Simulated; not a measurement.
## Molecular dynamics of CH$_{5}$O

Input:

```yaml
crystal:
  periodic: [false, false, false]
  atoms:
    - { symbol: H, position_ang: [-0.9901, -1.0164, 0.3233] }
    - { symbol: H, position_ang: [-1.9536, -1.069, 0.4778] }
    - { symbol: O, position_ang: [0.2602, -0.8265, 0.1421] }
    - { symbol: C, position_ang: [0.572, 0.461, -0.1671] }
    - { symbol: H, position_ang: [1.6617, 0.4779, -0.3105] }
    - { symbol: H, position_ang: [0.1134, 0.8039, -1.1069] }
    - { symbol: H, position_ang: [0.3363, 1.1692, 0.6413] }
magnetization:
  spin_polarized: true
  initial_magnetization: 1
basis:
  gaussian: { orbitals: cc-pVDZ }
hamiltonian:
  xc: pbe
md:
  timestep: 0.5
  n_steps: 150
  ensemble: nve
  temperature: 1000.0
  initial_velocities: maxwell_boltzmann
  seed: 482924
```

Run as:

```bash
$ dft run input.yaml --threads 1 --pin off --max-ram 2048MiB --backend cpu --events-out ev --progress --plain --runs-dir out
```

It starts from a rough guess of a transition structure, not a stationary point.

Output, in part (one step line in 2, the closing report, with atoms numbered from 0):

```
md step     0: t =     0.00 fs  T =  1000.0 K  F+E_penalty+E_count = -3158.39514039 eV  E_kin = 0.646300 eV  conserved = -3157.74884040 eV  (63 SCF iters)
md step     2: t =     1.00 fs  T =   819.1 K  F+E_penalty+E_count = -3158.27599212 eV  E_kin = 0.529395 eV  conserved = -3157.74659760 eV  (32 SCF iters)
md step     4: t =     2.00 fs  T =   598.6 K  F+E_penalty+E_count = -3158.12951179 eV  E_kin = 0.386868 eV  conserved = -3157.74264336 eV  (33 SCF iters)
md step     6: t =     3.00 fs  T =   651.6 K  F+E_penalty+E_count = -3158.16564410 eV  E_kin = 0.421114 eV  conserved = -3157.74452982 eV  (33 SCF iters)
md step     8: t =     4.00 fs  T =   835.5 K  F+E_penalty+E_count = -3158.28830977 eV  E_kin = 0.539971 eV  conserved = -3157.74833862 eV  (34 SCF iters)
md step    10: t =     5.00 fs  T =   823.8 K  F+E_penalty+E_count = -3158.28039379 eV  E_kin = 0.532453 eV  conserved = -3157.74794036 eV  (34 SCF iters)
md step    12: t =     6.00 fs  T =   610.8 K  F+E_penalty+E_count = -3158.13998414 eV  E_kin = 0.394754 eV  conserved = -3157.74523011 eV  (35 SCF iters)
md step    14: t =     7.00 fs  T =   412.6 K  F+E_penalty+E_count = -3158.01035228 eV  E_kin = 0.266661 eV  conserved = -3157.74369170 eV  (37 SCF iters)
md step    16: t =     8.00 fs  T =   373.3 K  F+E_penalty+E_count = -3157.98506203 eV  E_kin = 0.241249 eV  conserved = -3157.74381334 eV  (37 SCF iters)
md step    18: t =     9.00 fs  T =   494.3 K  F+E_penalty+E_count = -3158.06394511 eV  E_kin = 0.319435 eV  conserved = -3157.74450985 eV  (36 SCF iters)
md step    20: t =    10.00 fs  T =   704.6 K  F+E_penalty+E_count = -3158.20137191 eV  E_kin = 0.455381 eV  conserved = -3157.74599122 eV  (37 SCF iters)
md step    22: t =    11.00 fs  T =   865.2 K  F+E_penalty+E_count = -3158.30717009 eV  E_kin = 0.559188 eV  conserved = -3157.74798163 eV  (35 SCF iters)
md step    24: t =    12.00 fs  T =   821.4 K  F+E_penalty+E_count = -3158.27884337 eV  E_kin = 0.530897 eV  conserved = -3157.74794604 eV  (35 SCF iters)
md step    26: t =    13.00 fs  T =   616.6 K  F+E_penalty+E_count = -3158.14308056 eV  E_kin = 0.398524 eV  conserved = -3157.74455702 eV  (34 SCF iters)
md step    28: t =    14.00 fs  T =   538.2 K  F+E_penalty+E_count = -3158.09148629 eV  E_kin = 0.347846 eV  conserved = -3157.74364000 eV  (35 SCF iters)
md step    30: t =    15.00 fs  T =   669.7 K  F+E_penalty+E_count = -3158.17934099 eV  E_kin = 0.432852 eV  conserved = -3157.74648944 eV  (34 SCF iters)
md step    32: t =    16.00 fs  T =   796.9 K  F+E_penalty+E_count = -3158.26222632 eV  E_kin = 0.515011 eV  conserved = -3157.74721503 eV  (36 SCF iters)
md step    34: t =    17.00 fs  T =   803.4 K  F+E_penalty+E_count = -3158.26642943 eV  E_kin = 0.519269 eV  conserved = -3157.74716017 eV  (35 SCF iters)
md step    36: t =    18.00 fs  T =   678.7 K  F+E_penalty+E_count = -3158.18444515 eV  E_kin = 0.438620 eV  conserved = -3157.74582479 eV  (36 SCF iters)
md step    38: t =    19.00 fs  T =   529.8 K  F+E_penalty+E_count = -3158.08631393 eV  E_kin = 0.342398 eV  conserved = -3157.74391628 eV  (37 SCF iters)
md step    40: t =    20.00 fs  T =   521.4 K  F+E_penalty+E_count = -3158.08029305 eV  E_kin = 0.336955 eV  conserved = -3157.74333766 eV  (38 SCF iters)
md step    42: t =    21.00 fs  T =   705.6 K  F+E_penalty+E_count = -3158.20074848 eV  E_kin = 0.456031 eV  conserved = -3157.74471717 eV  (36 SCF iters)
md step    44: t =    22.00 fs  T =   953.0 K  F+E_penalty+E_count = -3158.36339375 eV  E_kin = 0.615901 eV  conserved = -3157.74749273 eV  (36 SCF iters)
md step    46: t =    23.00 fs  T =  1030.8 K  F+E_penalty+E_count = -3158.41475364 eV  E_kin = 0.666179 eV  conserved = -3157.74857460 eV  (34 SCF iters)
md step    48: t =    24.00 fs  T =   876.0 K  F+E_penalty+E_count = -3158.31238561 eV  E_kin = 0.566137 eV  conserved = -3157.74624849 eV  (36 SCF iters)
md step    50: t =    25.00 fs  T =   690.1 K  F+E_penalty+E_count = -3158.19060892 eV  E_kin = 0.446024 eV  conserved = -3157.74458446 eV  (37 SCF iters)
md step    52: t =    26.00 fs  T =   641.7 K  F+E_penalty+E_count = -3158.15887187 eV  E_kin = 0.414708 eV  conserved = -3157.74416346 eV  (36 SCF iters)
md step    54: t =    27.00 fs  T =   751.9 K  F+E_penalty+E_count = -3158.23150886 eV  E_kin = 0.485929 eV  conserved = -3157.74558028 eV  (38 SCF iters)
md step    56: t =    28.00 fs  T =   896.1 K  F+E_penalty+E_count = -3158.32573910 eV  E_kin = 0.579129 eV  conserved = -3157.74660992 eV  (42 SCF iters)
md step    58: t =    29.00 fs  T =   963.6 K  F+E_penalty+E_count = -3158.36942798 eV  E_kin = 0.622755 eV  conserved = -3157.74667274 eV  (41 SCF iters)
md step    60: t =    30.00 fs  T =   923.8 K  F+E_penalty+E_count = -3158.34376702 eV  E_kin = 0.597078 eV  conserved = -3157.74668865 eV  (38 SCF iters)
md step    62: t =    31.00 fs  T =   792.0 K  F+E_penalty+E_count = -3158.25687446 eV  E_kin = 0.511839 eV  conserved = -3157.74503573 eV  (39 SCF iters)
md step    64: t =    32.00 fs  T =   729.6 K  F+E_penalty+E_count = -3158.21452440 eV  E_kin = 0.471539 eV  conserved = -3157.74298567 eV  (37 SCF iters)
md step    66: t =    33.00 fs  T =   886.9 K  F+E_penalty+E_count = -3158.31832941 eV  E_kin = 0.573230 eV  conserved = -3157.74509893 eV  (37 SCF iters)
md step    68: t =    34.00 fs  T =  1105.5 K  F+E_penalty+E_count = -3158.46144108 eV  E_kin = 0.714496 eV  conserved = -3157.74694521 eV  (36 SCF iters)
md step    70: t =    35.00 fs  T =  1202.8 K  F+E_penalty+E_count = -3158.52501912 eV  E_kin = 0.777340 eV  conserved = -3157.74767929 eV  (36 SCF iters)
md step    72: t =    36.00 fs  T =  1112.4 K  F+E_penalty+E_count = -3158.46663993 eV  E_kin = 0.718961 eV  conserved = -3157.74767870 eV  (34 SCF iters)
md step    74: t =    37.00 fs  T =   880.5 K  F+E_penalty+E_count = -3158.31429577 eV  E_kin = 0.569062 eV  conserved = -3157.74523371 eV  (35 SCF iters)
md step    76: t =    38.00 fs  T =   732.5 K  F+E_penalty+E_count = -3158.21710278 eV  E_kin = 0.473391 eV  conserved = -3157.74371199 eV  (31 SCF iters)
md step    78: t =    39.00 fs  T =   797.4 K  F+E_penalty+E_count = -3158.26096832 eV  E_kin = 0.515334 eV  conserved = -3157.74563467 eV  (33 SCF iters)
md step    80: t =    40.00 fs  T =   933.3 K  F+E_penalty+E_count = -3158.35036399 eV  E_kin = 0.603174 eV  conserved = -3157.74718992 eV  (34 SCF iters)
md step    82: t =    41.00 fs  T =   960.5 K  F+E_penalty+E_count = -3158.36906023 eV  E_kin = 0.620792 eV  conserved = -3157.74826778 eV  (34 SCF iters)
md step    84: t =    42.00 fs  T =   779.3 K  F+E_penalty+E_count = -3158.24989526 eV  E_kin = 0.503660 eV  conserved = -3157.74623503 eV  (35 SCF iters)
md step    86: t =    43.00 fs  T =   542.7 K  F+E_penalty+E_count = -3158.09424777 eV  E_kin = 0.350766 eV  conserved = -3157.74348174 eV  (37 SCF iters)
md step    88: t =    44.00 fs  T =   489.9 K  F+E_penalty+E_count = -3158.05942338 eV  E_kin = 0.316614 eV  conserved = -3157.74280948 eV  (36 SCF iters)
md step    90: t =    45.00 fs  T =   684.0 K  F+E_penalty+E_count = -3158.18666205 eV  E_kin = 0.442072 eV  conserved = -3157.74459047 eV  (40 SCF iters)
md step    92: t =    46.00 fs  T =   963.0 K  F+E_penalty+E_count = -3158.36974813 eV  E_kin = 0.622381 eV  conserved = -3157.74736747 eV  (36 SCF iters)
md step    94: t =    47.00 fs  T =  1097.9 K  F+E_penalty+E_count = -3158.45734310 eV  E_kin = 0.709570 eV  conserved = -3157.74777351 eV  (35 SCF iters)
md step    96: t =    48.00 fs  T =  1058.7 K  F+E_penalty+E_count = -3158.43099703 eV  E_kin = 0.684234 eV  conserved = -3157.74676278 eV  (38 SCF iters)
md step    98: t =    49.00 fs  T =   952.0 K  F+E_penalty+E_count = -3158.36088790 eV  E_kin = 0.615269 eV  conserved = -3157.74561863 eV  (40 SCF iters)
md step   100: t =    50.00 fs  T =   906.2 K  F+E_penalty+E_count = -3158.32994234 eV  E_kin = 0.585686 eV  conserved = -3157.74425676 eV  (42 SCF iters)
md step   102: t =    51.00 fs  T =  1012.4 K  F+E_penalty+E_count = -3158.40024944 eV  E_kin = 0.654294 eV  conserved = -3157.74595562 eV  (51 SCF iters)
md step   104: t =    52.00 fs  T =  1130.7 K  F+E_penalty+E_count = -3158.47833601 eV  E_kin = 0.730768 eV  conserved = -3157.74756754 eV  (47 SCF iters)
md step   106: t =    53.00 fs  T =  1095.4 K  F+E_penalty+E_count = -3158.45554414 eV  E_kin = 0.707927 eV  conserved = -3157.74761695 eV  (51 SCF iters)
md step   108: t =    54.00 fs  T =   874.0 K  F+E_penalty+E_count = -3158.31136280 eV  E_kin = 0.564848 eV  conserved = -3157.74651436 eV  (98 SCF iters)
md step   110: t =    55.00 fs  T =   582.5 K  F+E_penalty+E_count = -3158.11983726 eV  E_kin = 0.376445 eV  conserved = -3157.74339249 eV  (53 SCF iters)
md step   112: t =    56.00 fs  T =   479.6 K  F+E_penalty+E_count = -3158.05295924 eV  E_kin = 0.309997 eV  conserved = -3157.74296201 eV  (49 SCF iters)
md step   114: t =    57.00 fs  T =   607.7 K  F+E_penalty+E_count = -3158.13812944 eV  E_kin = 0.392770 eV  conserved = -3157.74535976 eV  (54 SCF iters)
md step   116: t =    58.00 fs  T =   778.7 K  F+E_penalty+E_count = -3158.24922720 eV  E_kin = 0.503261 eV  conserved = -3157.74596588 eV  (40 SCF iters)
md step   118: t =    59.00 fs  T =   909.3 K  F+E_penalty+E_count = -3158.33424975 eV  E_kin = 0.587662 eV  conserved = -3157.74658821 eV  (40 SCF iters)
md step   120: t =    60.00 fs  T =   952.4 K  F+E_penalty+E_count = -3158.36277341 eV  E_kin = 0.615527 eV  conserved = -3157.74724634 eV  (36 SCF iters)
md step   122: t =    61.00 fs  T =   886.2 K  F+E_penalty+E_count = -3158.31885043 eV  E_kin = 0.572754 eV  conserved = -3157.74609634 eV  (34 SCF iters)
md step   124: t =    62.00 fs  T =   823.4 K  F+E_penalty+E_count = -3158.27685343 eV  E_kin = 0.532136 eV  conserved = -3157.74471768 eV  (36 SCF iters)
md step   126: t =    63.00 fs  T =   892.3 K  F+E_penalty+E_count = -3158.32170908 eV  E_kin = 0.576717 eV  conserved = -3157.74499181 eV  (35 SCF iters)
md step   128: t =    64.00 fs  T =  1052.1 K  F+E_penalty+E_count = -3158.42788374 eV  E_kin = 0.680001 eV  conserved = -3157.74788228 eV  (33 SCF iters)
md step   130: t =    65.00 fs  T =  1052.4 K  F+E_penalty+E_count = -3158.42885100 eV  E_kin = 0.680143 eV  conserved = -3157.74870849 eV  (33 SCF iters)
md step   132: t =    66.00 fs  T =   803.2 K  F+E_penalty+E_count = -3158.26483478 eV  E_kin = 0.519101 eV  conserved = -3157.74573385 eV  (35 SCF iters)
md step   134: t =    67.00 fs  T =   534.6 K  F+E_penalty+E_count = -3158.08888357 eV  E_kin = 0.345539 eV  conserved = -3157.74334448 eV  (35 SCF iters)
md step   136: t =    68.00 fs  T =   462.1 K  F+E_penalty+E_count = -3158.04202616 eV  E_kin = 0.298663 eV  conserved = -3157.74336305 eV  (36 SCF iters)
md step   138: t =    69.00 fs  T =   588.2 K  F+E_penalty+E_count = -3158.12540718 eV  E_kin = 0.380151 eV  conserved = -3157.74525629 eV  (37 SCF iters)
md step   140: t =    70.00 fs  T =   754.0 K  F+E_penalty+E_count = -3158.23380754 eV  E_kin = 0.487308 eV  conserved = -3157.74649927 eV  (35 SCF iters)
md step   142: t =    71.00 fs  T =   860.9 K  F+E_penalty+E_count = -3158.30264234 eV  E_kin = 0.556375 eV  conserved = -3157.74626725 eV  (38 SCF iters)
md step   144: t =    72.00 fs  T =   907.7 K  F+E_penalty+E_count = -3158.33432073 eV  E_kin = 0.586627 eV  conserved = -3157.74769422 eV  (35 SCF iters)
md step   146: t =    73.00 fs  T =   832.1 K  F+E_penalty+E_count = -3158.28367812 eV  E_kin = 0.537814 eV  conserved = -3157.74586447 eV  (37 SCF iters)
md step   148: t =    74.00 fs  T =   787.0 K  F+E_penalty+E_count = -3158.25212466 eV  E_kin = 0.508645 eV  conserved = -3157.74347985 eV  (38 SCF iters)
md step   150: t =    75.00 fs  T =   949.8 K  F+E_penalty+E_count = -3158.35938308 eV  E_kin = 0.613827 eV  conserved = -3157.74555586 eV  (76 SCF iters)
Total energy: -3158.35941049 eV, -116.0675675225 hartree
Atom 0 at    -3.645982    -0.082916     0.184622 Å, force    -1.290847    -0.037441     1.170075 eV/Å
Atom 1 at    -4.262522    -0.098971     0.742222 Å, force     1.296144     0.037289    -1.170921 eV/Å
Atom 2 at     0.678209    -0.923683     0.127234 Å, force    -0.126469     1.085174    -0.248286 eV/Å
Atom 3 at     0.480619     0.423643    -0.166008 Å, force     2.255613    -1.771213     0.836442 eV/Å
Atom 4 at     1.502205     0.892249    -0.359428 Å, force    -0.223504    -0.326530     0.026468 eV/Å
Atom 5 at    -0.121831     0.644065    -0.996157 Å, force    -1.407555     0.299090    -2.091846 eV/Å
Atom 6 at     0.150049     0.998804     0.676678 Å, force    -0.503382     0.713630     1.478069 eV/Å
Dipole moment:    -0.013767     0.412788    -0.067878 e Å
```

All steps were run. The conserved energy stayed within 0.91 meV per atom of its start (net change 0.47 meV per atom), so the integration is sound. A run of 0.075 ps of so small a system gives no equilibrium averages.

The step under study would form H1–O3 and break H1–H2. These pairs go: H1–O3 1.28 → 4.41 Å, H1–H2 0.98 → 0.83 Å. In the last frame they stand as before the step (other bonds may differ from the relaxed reactants and products). It ends as CH3O + H2. Pairs count as bonded within 1.25 times the sum of covalent radii (0.12 Å more for H–H).

Last frame:

```xyz
7
Properties=species:S:1:pos:R:3
H -3.646 -0.083 0.185
H -4.263 -0.099 0.742
O 0.678 -0.924 0.127
C 0.481 0.424 -0.166
H 1.502 0.892 -0.359
H -0.122 0.644 -0.996
H 0.150 0.999 0.677
```

Time of the run: 3.2 min on 1 thread of Intel(R) Xeon(R) Platinum 8488C (Sapphire Rapids), on a shared host, peak memory 0.13 GiB.
